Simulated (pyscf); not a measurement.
Optimised with ωB97X-D3(BJ)/def2-SVP in PySCF.

Question: Estimate by transition-state theory (the high-pressure limit) the rate constant of H₂N–W(F)(F)(F)(F)–Cl → HN=W(F)(F)(F)–F + HCl (singlet surface; H–N, Cl–W broken, Cl–H formed; reactant counted from its isomer with Cl trans to N, taken to be in equilibrium with the cis one) at 1200 K, with ωB97M-D3(BJ)/def2-TZVP energies (ideal gas, 1 atm, RRHO with modes under 100 cm⁻¹ raised to 100, one conformer, R ln 2 for chiral ones without a mode under 150 cm⁻¹; no tunnelling).

Answer: The electronic barrier is 42.1 kcal/mol and the thermal terms add -6.3, so ΔG‡ = 35.8 kcal/mol. With k_BT/h = 2.50e+13 s⁻¹ and RT = 2.385 kcal/mol, k = 7.7e+06 s⁻¹, a half-life of 9.1e-08 s through this channel alone. Wigner's tunnelling factor for 1351i cm⁻¹ would be 1.11. A shift of 1 kcal/mol in the barrier changes k by a factor 1.5. On the reactant side the descent ends in the isomer with Cl cis to N, 1.3 kcal/mol over the trans isomer used as the zero and 43.1 kcal/mol under the saddle at ωB97X-D3(BJ). At ωB97X-D3(BJ) the barrier from the zero used here is 44.4 kcal/mol. One saddle was located; it need not be the lowest between these sides. Elements past Kr carry the def2 core potentials, without spin-orbit coupling.
